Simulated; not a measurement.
CaB6-type CaB6, treated with RPBE (PAW).

Run with plane-wave cutoff 520 eV, 8×8×8 k mesh, Fermi–Dirac smearing 0.01 eV, scalar-relativistic PAW data made under PBE.

Response to compression and expansion:

Shape and atoms are relaxed at each volume.

| V (Å³/atom) | P (GPa) | direct gap at Γ (eV) |
|---|---|---|
| 10.003 | 6.29 | 3.125 |
| 10.212 | 3.00 | 3.117 |
| 10.420 | 0.00 | 3.113 |
| 10.629 | -2.71 | 3.112 |
| 10.837 | -5.19 | 3.113 |

The band edges lie elsewhere than at Γ. There the bands come so close (within 0.05 eV at the equilibrium volume, on the k points sampled) that this sampling can't tell a tiny gap from a semimetal.

The program is an electronic-structure code.
